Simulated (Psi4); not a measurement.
# B2PLYP/cc-pVDZ (density fitting, density fitting for correlation, sweep point 8) run of [HO2]− (hydroperoxide(1-))

Aim: the vertical ionisation energy of [HO2]− (hydroperoxide(1-)) at B2PLYP/cc-pVDZ (density fitting, density fitting for correlation, sweep point 8), from 2 runs. 

Program for the calculation: Psi4 1.11.

4 further runs of the same task are left out: 4 set aside as unsound or not needed.

## Step 1: Starting point

The species is [HO2]− (3 atoms), meant as a singlet with charge -1. SMILES: `[O-]O`. Geometry: relaxed at PBE0-D4/def2-TZVPD.

Bond lengths: O1–O2 1.479 Å, O2–H3 0.961 Å. Angles: O1–O2–H3 100.1°.

## Step 2: A single-point energy at B2PLYP/cc-pVDZ (density fitting, density fitting for correlation, sweep point 8)

Contents of input.in:

```
memory 1600 MB

molecule {
  -1 1
  O     -0.67606842     1.93808422    -0.15274656
  O     -0.45780505    -0.84259108    -0.34156800
  H      1.13389237    -1.09551203     0.49429566
  units au
  symmetry c1
}

set basis cc-pVDZ
set puream true
set scf_type df
set num_frozen_docc 2
set dft_radial_points 250
set dft_spherical_points 1202

energy('b2plyp')
```

The run is started by

```console
$ psi4 -i input.in -o input.out -n 1
```

input.out, cut to the lines that bear on the results:

```text
[...]
  Running in c1 symmetry.
[...]
  Nuclear repulsion =   29.527067201919131
[...]
  Multiplicity = 1
[...]
  Nalpha       = 9
  Nbeta        = 9
[...]
    Number of basis functions: 33
[...]
   @DF-RKS iter   1:  -150.51760972567345   -6.60882e-01   1.67508e-02 DIIS/ADIIS
[...]
   @DF-RKS iter   8:  -150.64585545287650   -2.83225e-08   8.93225e-07 DIIS
[...]
    Orbital Energies [Eh]
    ---------------------
    Doubly Occupied:
       1A    -19.439014     2A    -19.341286     3A     -0.858476
       4A     -0.582883     5A     -0.234050     6A     -0.117782
       7A     -0.117763     8A      0.038124     9A      0.062446
[...]
  @DF-RKS Final Energy:  -150.64585545287650
   => Energetics <=
    Nuclear Repulsion Energy =             29.5270672019191309
    One-Electron Energy =                -273.0288718280366993
    Two-Electron Energy =                 101.3864061631523867
    DFT Exchange-Correlation Energy =      -8.5304569899113361
    Empirical Dispersion Energy =           0.0000000000000000
    VV10 Nonlocal Energy =                  0.0000000000000000
    Total Energy =                       -150.6458554528765035
[...]
 Multipole Moments:
 ------------------------------------------------------------------------------------
     Multipole            Electronic (a.u.)      Nuclear  (a.u.)        Total (a.u.)
 ------------------------------------------------------------------------------------
 L = 1.  Multiply by 2.5417464519 to convert [e a0] to [Debye]
 Dipole X            :         -0.3085339            0.8887421            0.5802082
 Dipole Y            :          0.1208221           -0.7937641           -0.6729420
 Dipole Z            :          0.0000000           -0.0000000            0.0000000
 Magnitude           :                                                    0.8885339
[...]
```

It took 15 s on 1 thread of Intel Xeon at 2.70GHz, shared host; peak memory 1.1 GiB.

## Step 3: Doublet neutral HO2, same level

Contents of calc.dat:

```
memory 1600 mb

molecule geom {
  0 2
  O     -0.67606842     1.93808422    -0.15274656
  O     -0.45780505    -0.84259108    -0.34156800
  H      1.13389237    -1.09551203     0.49429566
  units au
  symmetry c1
}

set globals {
  reference uks
  puream true
  scf_type df
  num_frozen_docc 2
  dft_radial_points 250
  dft_spherical_points 1202
  maxiter 100
}

e_tot, wfn = energy("b2plyp/cc-pVDZ", return_wfn=True)
```

The run is started by

```console
$ psi4 -i calc.dat -o calc.out -n 1
```

calc.out, cut to the lines that bear on the results:

```text
[...]
  Running in c1 symmetry.
[...]
  Nuclear repulsion =   29.527067201919131
[...]
  Multiplicity = 2
[...]
  Nalpha       = 9
  Nbeta        = 8
[...]
    Number of basis functions: 33
[...]
   @DF-UKS iter   1:  -150.61985980362209   -7.63132e-01   7.23547e-03 DIIS/ADIIS
[...]
   @DF-UKS iter  13:  -150.65645432673108   -3.97503e-09   4.85658e-07 DIIS
[...]
   @S^2 Observed:                7.587475499E-01
[...]
    Orbital Energies [Eh]
    ---------------------
    Alpha Occupied:
       1A    -19.861541     2A    -19.836960     3A     -1.278486
       4A     -1.039309     5A     -0.614240     6A     -0.566588
       7A     -0.523486     8A     -0.415372     9A     -0.413600
    Alpha Virtual:
      10A      0.063202    11A      0.119088    12A      0.654316
      13A      0.920077    14A      0.937520    15A      0.972405
      16A      1.029938    17A      1.048155    18A      1.137064
      19A      1.375197    20A      1.381077    21A      1.549586
      22A      1.785735    23A      2.200062    24A      2.386761
      25A      2.444810    26A      2.611892    27A      2.647804
[...]
  @DF-UKS Final Energy:  -150.65645432673108
   => Energetics <=
    Nuclear Repulsion Energy =             29.5270672019191309
    One-Electron Energy =                -266.0148374550564654
    Two-Electron Energy =                  94.1566998023924384
    DFT Exchange-Correlation Energy =      -8.3253838759861729
    Empirical Dispersion Energy =           0.0000000000000000
    VV10 Nonlocal Energy =                  0.0000000000000000
    Total Energy =                       -150.6564543267310796
[...]
 Multipole Moments:
 ------------------------------------------------------------------------------------
     Multipole            Electronic (a.u.)      Nuclear  (a.u.)        Total (a.u.)
 ------------------------------------------------------------------------------------
 L = 1.  Multiply by 2.5417464519 to convert [e a0] to [Debye]
 Dipole X            :         -0.1797037            0.8887421            0.7090383
 Dipole Y            :          0.5207315           -0.7937641           -0.2730326
 Dipole Z            :          0.0000000           -0.0000000            0.0000000
 Magnitude           :                                                    0.7597909
[...]
```

Wall time 28 s (1 thread of Intel Xeon at 2.70GHz, shared host); peak memory 1.1 GiB.

## Step 4: Outcome

Level: B2PLYP/cc-pVDZ (density fitting, density fitting for correlation, sweep point 8), 2 core orbitals frozen.

| quantity | value |
| --- | --- |
| singlet [HO2]−: total energy | -150.76767 Eh |
| singlet [HO2]−: HOMO energy (SCF part's orbitals) | 1.70 eV |
| singlet [HO2]−: LUMO energy (SCF part's orbitals) | 9.81 eV |
| singlet [HO2]−: HOMO–LUMO gap (to an unbound level, set by the basis) | 8.11 eV |
| doublet neutral HO2: total energy | -150.77549 Eh |
| doublet neutral HO2: HOMO energy (SCF part's orbitals) (highest over α and β) | -10.54 eV |
| doublet neutral HO2: LUMO energy (SCF part's orbitals) (lowest over α and β) | -1.04 eV |
| doublet neutral HO2: ⟨S²⟩ | 0.759 |
| vertical detachment energy (to the doublet neutral) | -0.213 eV |

In words: The species is unbound against losing an electron at this level, by 0.21 eV (−4.9 kcal/mol); missing correlation or diffuse functions can give that sign where the real anion is bound. The HOMO (singlet [HO2]−) lies at positive energy, 1.70 eV; only total energies tell whether the electron is bound.
